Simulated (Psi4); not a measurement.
# C4H4N2 (pyrazine) at M06-L/cc-pVDZ

What is the energy change on altering one bond length of C4H4N2 (pyrazine) at M06-L/cc-pVDZ? 

The calculation is run with Psi4 1.11.

## Step 1: Starting point

The species is C4H4N2 (10 atoms), meant as a singlet with charge 0. SMILES: `c1cnccn1`. The shape is that of a PBE0-D4/def2-TZVP optimisation.

Bond lengths: C1–C2 1.388 Å, C2–N3 1.327 Å, N3–C4 1.327 Å, C4–C5 1.388 Å, C1–N6 1.327 Å, C5–N6 1.327 Å, C1–H7 1.086 Å, C2–H8 1.086 Å, C4–H9 1.086 Å, C5–H10 1.086 Å. Some angles: C1–C2–N3 122.0°, C2–C1–N6 122.0°, C2–N3–C4 116.1°, N3–C4–C5 122.0°, C4–C5–N6 122.0°, C1–N6–C5 116.1°, C1–C2–H8 120.8°, N3–C2–H8 117.2°, C2–C1–H7 120.8°, N6–C1–H7 117.2°. A long bond or contact: C2–C5 2.645 Å.

## Step 2: A single-point energy at M06-L/cc-pVDZ

Input file input.json:

```json
{
 "schema_name": "qcschema_input",
 "schema_version": 1,
 "molecule": {
  "schema_name": "qcschema_molecule",
  "schema_version": 2,
  "symbols": ["C", "C", "N", "C", "C", "N", "H", "H", "H", "H"],
  "geometry": [0.90064347, -1.79089345, -1.51215884, -0.94221745, -2.29998567, 0.28459275, -1.83794763, -0.52175338, 1.80790098, -0.86927402, 1.77161824, 1.51310371, 0.9735869, 2.28071046, -0.28345892, 1.86950606, 0.50247818, -1.80676715, 1.60891282, -3.27413948, -2.74142569, -1.71095803, -4.19141254, 0.49548619, -1.57754337, 3.25486428, 2.74237055, 1.74232749, 4.17213734, -0.49454133],
  "molecular_charge": 0,
  "molecular_multiplicity": 1,
  "fix_symmetry": "c1",
  "fix_com": true,
  "fix_orientation": true
 },
 "driver": "energy",
 "model": {
  "method": "m06-l",
  "basis": "cc-pVDZ"
 },
 "keywords": {
  "puream": true,
  "e_convergence": 1e-09,
  "d_convergence": 1e-08,
  "scf_type": "pk",
  "dft_radial_points": 99,
  "dft_spherical_points": 590,
  "scf_properties": ["DIPOLE", "MULLIKEN_CHARGES", "WIBERG_LOWDIN_INDICES"]
 }
}
```

Run with:

```sh
psi4 --qcschema input.json -n 1 --memory 1600MB
```

stdout (excerpt; [...] marks lines left out):

```text
[...]
  Running in c1 symmetry.
[...]
  Nuclear repulsion =  209.929167630657332
[...]
  Multiplicity = 1
[...]
  Nalpha       = 21
  Nbeta        = 21
[...]
    Number of basis functions: 104
[...]
   @RKS iter   1:  -264.04794192644226   -6.93176e-02   6.27309e-03 DIIS/ADIIS
[...]
   @RKS iter  12:  -264.30363332623619   -2.13731e-11   4.55533e-09 DIIS
[...]
    Orbital Energies [Eh]
    ---------------------
    Doubly Occupied:
       1A    -14.199787     2A    -14.199761     3A    -10.105424
       4A    -10.105417     5A    -10.105002     6A    -10.104995
       7A     -0.955183     8A     -0.883510     9A     -0.747889
      10A     -0.630876    11A     -0.623809    12A     -0.491350
      13A     -0.483806    14A     -0.452603    15A     -0.402306
      16A     -0.401163    17A     -0.352639    18A     -0.312971
      19A     -0.278706    20A     -0.260810    21A     -0.214459
[...]
  @RKS Final Energy:  -264.30363332623619
   => Energetics <=
    Nuclear Repulsion Energy =            209.9291676306573322
    One-Electron Energy =                -771.6434560646385989
    Two-Electron Energy =                 334.4480394814860915
    DFT Exchange-Correlation Energy =     -37.0373843737410837
    Empirical Dispersion Energy =           0.0000000000000000
    VV10 Nonlocal Energy =                  0.0000000000000000
    Total Energy =                       -264.3036333262361950
[...]
 Multipole Moments:
 ------------------------------------------------------------------------------------
     Multipole            Electronic (a.u.)      Nuclear  (a.u.)        Total (a.u.)
 ------------------------------------------------------------------------------------
 L = 1.  Multiply by 2.5417464519 to convert [e a0] to [Debye]
 Dipole X            :         -0.6601410            0.6600813           -0.0000596
 Dipole Y            :          0.4047408           -0.4047793           -0.0000385
 Dipole Z            :         -0.0223435            0.0222987           -0.0000448
 Magnitude           :                                                    0.0000839
[...]
  Mulliken Charges: (a.u.)
   Center  Symbol    Alpha    Beta     Spin     Total
       1     C     2.96293  2.96293  0.00000  0.07414
       2     C     2.96294  2.96294  0.00000  0.07413
       3     N     3.61640  3.61640  0.00000 -0.23280
       4     C     2.96292  2.96292  0.00000  0.07416
       5     C     2.96294  2.96294  0.00000  0.07412
       6     N     3.61641  3.61641  0.00000 -0.23283
       7     H     0.47887  0.47887  0.00000  0.04227
       8     H     0.47886  0.47886  0.00000  0.04227
       9     H     0.47887  0.47887  0.00000  0.04226
      10     H     0.47886  0.47886  0.00000  0.04227
[...]
```

The result, in JSON:

```text
{
 "driver": "energy",
 "model": {
  "method": "m06-l",
  "basis": "cc-pVDZ"
 },
 "success": true,
 "return_result": -264.3036333262362,
 "properties": {
  "calcinfo_nbasis": 104,
  "calcinfo_nmo": 104,
  "calcinfo_nalpha": 21,
  "calcinfo_nbeta": 21,
  "calcinfo_natom": 10,
  "nuclear_repulsion_energy": 209.92916763065733,
  "return_energy": -264.3036333262362,
  "scf_one_electron_energy": -771.6434560646386,
  "scf_two_electron_energy": 334.4480394814861,
  "scf_xc_energy": -37.037384373741084,
  "scf_dipole_moment": [-5.963367717443102e-05, -3.848158375552302e-05, -4.4796932410329227e-05],
  "scf_total_energy": -264.3036333262362,
  "scf_iterations": 12
 }
}
```

Wall time 60 s (1 thread of Intel Xeon Platinum 8488C (Sapphire Rapids), shared host); peak memory 0.74 GiB.

## Step 3: The distorted shape, same level

Input file calc.inp:

```
memory 1600 MB

molecule m {
  0 1
  C
  C 1 1.388385
  N 2 1.326633 1 121.96822
  C 3 1.32662 2 116.06406 1 0.00648
  C 4 1.388316 3 121.96891 2 -0.00974
  N 1 1.326647 2 121.96709 3 0.00017
  H 1 2.3895 6 117.21521 5 179.9966
  H 2 1.086159 3 117.21855 4 -179.99679
  H 4 1.086137 3 117.21458 2 -179.99986
  H 5 1.086169 6 117.21206 1 -179.99268
  symmetry c1
}

set globals {
  puream true
  e_convergence 1e-09
  d_convergence 1e-08
  scf_type pk
  dft_radial_points 99
  dft_spherical_points 590
}

e, wfn = energy('m06-l/cc-pVDZ', return_wfn=True)
oeprop(wfn, 'MULLIKEN_CHARGES', 'LOWDIN_CHARGES', 'WIBERG_LOWDIN_INDICES')
print_variables()
```

Run with:

```sh
psi4 -n 1 calc.inp calc.out
```

calc.out (excerpt; [...] marks lines left out):

```text
[...]
  Running in c1 symmetry.
[...]
  Nuclear repulsion =  206.276627920607154
[...]
  Multiplicity = 1
[...]
  Nalpha       = 21
  Nbeta        = 21
[...]
    Number of basis functions: 104
[...]
   @RKS iter   1:  -263.62231486576388    1.37847e-01   7.50277e-03 ADIIS/DIIS
[...]
   @RKS iter  16:  -264.13501890705697   -9.09495e-13   4.49537e-09 DIIS
[...]
  @RKS Final Energy:  -264.13501890705697
   => Energetics <=
    Nuclear Repulsion Energy =            206.2766279206071545
    One-Electron Energy =                -763.4787816341673761
    Two-Electron Energy =                 329.8667671330720168
    DFT Exchange-Correlation Energy =     -36.7996323265688261
    Empirical Dispersion Energy =           0.0000000000000000
    VV10 Nonlocal Energy =                  0.0000000000000000
    Total Energy =                       -264.1350189070569741
[...]
 Multipole Moments:
 ------------------------------------------------------------------------------------
     Multipole            Electronic (a.u.)      Nuclear  (a.u.)        Total (a.u.)
 ------------------------------------------------------------------------------------
 L = 1.  Multiply by 2.5417464519 to convert [e a0] to [Debye]
 Dipole X            :         -0.0000584            0.0001280            0.0000695
 Dipole Y            :         -1.9385302            0.9966035           -0.9419267
 Dipole Z            :          1.0818348           -0.5945270            0.4873078
 Magnitude           :                                                    1.0605162
[...]
  Mulliken Charges: (a.u.)
   Center  Symbol    Alpha    Beta     Spin     Total
       1     C     3.00316  3.00316  0.00000 -0.00632
       2     C     2.93396  2.93396  0.00000  0.13209
       3     N     3.60748  3.60748  0.00000 -0.21497
       4     C     2.96028  2.96028  0.00000  0.07944
       5     C     2.95183  2.95183  0.00000  0.09634
       6     N     3.59020  3.59020  0.00000 -0.18040
       7     H     0.54588  0.54588  0.00000 -0.09176
       8     H     0.46678  0.46678  0.00000  0.06644
       9     H     0.46986  0.46986  0.00000  0.06028
      10     H     0.47057  0.47057  0.00000  0.05886
[...]
```

It took 77 s on 1 thread of Intel Xeon Platinum 8488C (Sapphire Rapids), shared host; peak memory 0.74 GiB.

## Step 4: Outcome

Level: M06-L/cc-pVDZ.

| quantity | value |
| --- | --- |
| first shape: total energy | -264.30363 Eh |
| first shape: dipole moment | 0.00 D |
| first shape: HOMO energy | -5.84 eV |
| first shape: LUMO energy | -2.11 eV |
| first shape: HOMO–LUMO gap | 3.73 eV |
| distorted shape: total energy | -264.13502 Eh |
| distorted shape: dipole moment | 2.70 D |
| distorted shape: HOMO energy | -6.01 eV |
| distorted shape: LUMO energy | -3.86 eV |
| distorted shape: HOMO–LUMO gap | 2.15 eV |
| energy change with the C1–H7 bond stretched from 1.086 to 2.389 Å | 4.588 eV |

In words: One bond (distorted shape) is far stretched, which a spin-restricted single reference describes badly; a broken-symmetry solution may lie lower. With the C1–H7 bond stretched from 1.086 to 2.389 Å the energy rises by 4.59 eV (443 kJ/mol). The first shape isn't relaxed at this level, so the change isn't measured from a minimum. A restricted reference can't describe the breaking bond well at this length. Mulliken charges (first shape) run from -0.23 on N6 to +0.07 on C4; they depend strongly on the basis.
